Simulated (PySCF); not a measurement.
# CH3Cl (chloromethane): levels of theory compared

Wanted: a comparison of 6 runs (HF/STO-3G, HF/3-21G, B3LYP/def2-TZVPP, M06-L/def2-TZVPP, TPSS/def2-TZVPP, wB97X/def2-TZVPP) of CH3Cl (chloromethane). Input form: a Python script.

Program for the calculation: PySCF 2.14.0.

2 further runs of the same task are left out: 2 set aside as unsound or not needed. Runs told in other sessions of the task aren't counted.

## Step 1: The molecule

CH3Cl: 5 atoms, total charge 0, spin state singlet. As SMILES, `CCl`. The shape is that of a PBE0-D4/def2-TZVP optimisation.

Bond lengths: C1–Cl2 1.773 Å, C1–H3 1.087 Å, C1–H4 1.088 Å, C1–H5 1.088 Å. Angles: Cl2–C1–H3 108.7°, Cl2–C1–H4 108.7°, Cl2–C1–H5 108.6°, H3–C1–H4 110.3°, H3–C1–H5 110.3°, H4–C1–H5 110.3°.

## Step 2: The energy at HF/STO-3G (run 1)

The input, job.py:

```python
from pyscf import gto, scf

mol = gto.Mole()
mol.atom = '''
C     -0.228468     0.018897     0.096943
Cl     2.776764    -0.549532    -1.270841
H     -0.538194    -1.351910     1.596252
H     -1.662959    -0.183492    -1.360792
H     -0.252845     1.926954     0.860014
'''
mol.charge = 0
mol.verbose = 3
mol.unit = 'bohr'
mol.max_memory = 1860
mol.basis = 'sto-3g'
mol.build()

calc0 = scf.RHF(mol)
calc0.conv_tol = 1e-10
calc0.kernel()
if not calc0.converged:
    calc0 = calc0.newton().run(calc0.mo_coeff, calc0.mo_occ)

e_final = calc0.e_tot
print('Final energy', e_final)
```

Started as:

```
$ OMP_NUM_THREADS=1 python job.py
```

The program printed:

```text
converged SCF energy = -493.722436309695
Final energy -493.7224363096946
```

Wall time 0.5 s (1 thread of Arm Neoverse V2, shared host); peak memory 0.1 GiB.

## Step 3: A single-point energy at HF/3-21G (run 2)

The input, input.py:

```python
from pyscf import gto

mol = gto.Mole()
mol.atom = '''
C     -0.120900     0.010000     0.051300
Cl     1.469400    -0.290800    -0.672500
H     -0.284800    -0.715400     0.844700
H     -0.880000    -0.097100    -0.720100
H     -0.133800     1.019700     0.455100
'''
mol.verbose = 4
mol.max_memory = 1860
mol.basis = '3-21g'
mol.build()

mf = mol.RHF()
mf.conv_tol = 1e-10
mf.kernel()
if not mf.converged:
    mf = mf.newton().run(mf.mo_coeff, mf.mo_occ)

e_tot = mf.e_tot
print('E(%s) = %.9f' % ('HF', e_tot))
```

Started as:

```
$ OMP_NUM_THREADS=1 python input.py
```

The program printed:

```text
PySCF version 2.14.0

[... 55 lines left out ...]
converged SCF energy = -496.68449152451
E(HF) = -496.684491525
```

Run time: 0.6 s. Hardware: 1 thread of Arm Neoverse V2, shared host; peak memory 0.12 GiB.

Run 3 isn't shown in full; the table further down has it.

## Step 4: A single-point energy at M06-L/def2-TZVPP (run 4)

The input, input.py:

```python
from pyscf import gto, dft

mol = gto.Mole()
mol.atom = '''
C     -0.228468     0.018897     0.096943
Cl     2.776764    -0.549532    -1.270841
H     -0.538194    -1.351910     1.596252
H     -1.662959    -0.183492    -1.360792
H     -0.252845     1.926954     0.860014
'''
mol.unit = 'bohr'
mol.basis = 'def2-tzvpp'
mol.verbose = 3
mol.max_memory = 1860
mol.spin = 0
mol.build()

calc0 = dft.RKS(mol)
calc0.xc = 'm06-l'
calc0.conv_tol = 1e-10
calc0.grids.level = 5
calc0.kernel()
if not calc0.converged:
    calc0 = calc0.newton().run(calc0.mo_coeff, calc0.mo_occ)

e_final = calc0.e_tot
print('E(%s) = %.9f' % ('M06-L', e_final))
```

Started as:

```
$ OMP_NUM_THREADS=1 python input.py
```

The program printed:

```text
converged SCF energy = -500.125838432723
E(M06-L) = -500.125838433
```

Wall time 27 s (1 thread of Arm Neoverse V2, shared host); peak memory 0.66 GiB.

Run 5 isn't shown in full; the table further down has it.

## Step 5: A single-point energy at wB97X/def2-TZVPP (run 6)

The input, start.xyz:

```xyz
5

C     -0.120900     0.010000     0.051300
Cl     1.469400    -0.290800    -0.672500
H     -0.284800    -0.715400     0.844700
H     -0.880000    -0.097100    -0.720100
H     -0.133800     1.019700     0.455100
```

The input, calc.py:

```python
# CCl
from pyscf import gto, dft

molecule = gto.Mole()
molecule.atom = 'start.xyz'
molecule.charge = 0
molecule.max_memory = 1860
molecule.basis = 'def2-tzvpp'
molecule.verbose = 4
molecule.spin = 0
molecule.build()

mf = dft.RKS(molecule)
mf.xc = 'wb97x'
mf.conv_tol = 1e-10
mf.grids.level = 5
mf.kernel()
if not mf.converged:
    mf = mf.newton().run(mf.mo_coeff, mf.mo_occ)

energy = mf.e_tot
print('E = %.10f Eh' % energy)
```

Started as:

```
$ OMP_NUM_THREADS=1 python calc.py
```

The program printed:

```text
PySCF version 2.14.0

[... 72 lines left out ...]
converged SCF energy = -500.125761841956
E = -500.1257618420 Eh
```

Wall time 19 s (1 thread of Arm Neoverse V2, shared host); peak memory 0.6 GiB.

## Step 6: The series

| run | level | integration grid | energy (Eh) | dipole moment (D) | HOMO energy (eV) | LUMO energy (eV) | wall time |
| --- | --- | --- | --- | --- | --- | --- | --- |
| 1 | HF/STO-3G | – | -493.722436 | 2.26 | -10.38 | 10.35 | 0.5 s |
| 2 | HF/3-21G | – | -496.684492 | 2.45 | -11.89 | 5.63 | 0.6 s |
| 3 | B3LYP/def2-TZVPP | 5 | -500.158636 | 1.88 | -8.16 | 0.51 | 12 s |
| 4 | M06-L/def2-TZVPP | 5 | -500.125838 | 1.88 | -7.27 | 0.20 | 27 s |
| 5 | TPSS/def2-TZVPP | 5 | -500.169263 | 1.88 | -7.12 | -0.02 | 27 s |
| 6 | wB97X/def2-TZVPP | 5 | -500.125762 | 1.94 | -10.91 | 3.10 | 19 s |

## Step 7: What came out

| quantity | value |
| --- | --- |
| run 6: total energy | -500.12576 Eh |
| run 6: dipole moment | 1.94 D |
| run 6: HOMO energy | -10.91 eV |
| run 6: LUMO energy | 3.10 eV |
| run 6: HOMO–LUMO gap | 14.02 eV |

The dipole moment (its size) runs from 1.88 D (TPSS/def2-TZVPP) to 2.45 D (HF/3-21G). The two ends differ in method and basis. The HOMO–LUMO gap runs from 7.10 eV (TPSS/def2-TZVPP) to 20.74 eV (HF/STO-3G). Totals of different functionals can't be ranked against each other. In run 1 the basis is minimal, so the values are rough. All runs together took 86 s, the longest 27 s.
